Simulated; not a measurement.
**V3Ru: from a trial structure to a relaxed crystal**

The calculation used DFT PBE, scalar-relativistic, plane waves, PAW. Cutoff 420 eV, Γ-centred k mesh, Gaussian smearing, no spin polarisation in the final step.

The start puts V3Ru on the Cu3Au (L1_2) structure type (Pm-3m, No. 221), with Ru in place of Au, V in place of Cu, at a guessed volume.

```
CELL_PARAMETERS angstrom
3.73735 0.00000 0.00000
0.00000 3.73735 0.00000
0.00000 0.00000 3.73735
ATOMIC_POSITIONS crystal
V 0.00000 0.50000 0.50000
V 0.50000 0.00000 0.50000
V 0.50000 0.50000 0.00000
Ru 0.00000 0.00000 0.00000
```

Cell and atoms relax at zero pressure; the relaxation can't lower the symmetry of the start. After a coarse first stage the cell is made exact in the group found at 0.06 Å.

The zero of energy is the elements' standard structures at the same level; no fitted shifts are applied.

What does it relax into?

It keeps Pm-3m (No. 221). The result has the Cu3Au (L1_2) structure. Conventional cell: a = 3.806 Å. V is coordinated by 4 Ru at 2.69 Å and 8 V at 2.69 Å; Ru has 12 V at 2.69 Å.

```xyz
4
Lattice="3.8063 0.0000 0.0000 0.0000 3.8063 0.0000 0.0000 0.0000 3.8063" Properties=species:S:1:pos:R:3 pbc="T T T"
V     0.0000    1.9031    1.9031
V     1.9031    0.0000    1.9031
V     1.9031    1.9031    0.0000
Ru    0.0000    0.0000    0.0000
```

What are its volume, energy, density and gap?

The volume per atom is 13.79 Å³, the density is 7.65 g/cm³ and the energy over the elements is 0.06 eV/atom. The gap on the 12×12×12 mesh is 0 eV (a metal).

The final run used a 12×12×12 mesh on its 4-atom cell and 0.10 eV smearing. For metals, differences of a few meV/atom aren't resolved. Symmetry constrained the relaxation, so the result can be a saddle point.

Cost: 3 runs of about 0.96 core-minutes in all, on Arm Neoverse V2 (shared hosts).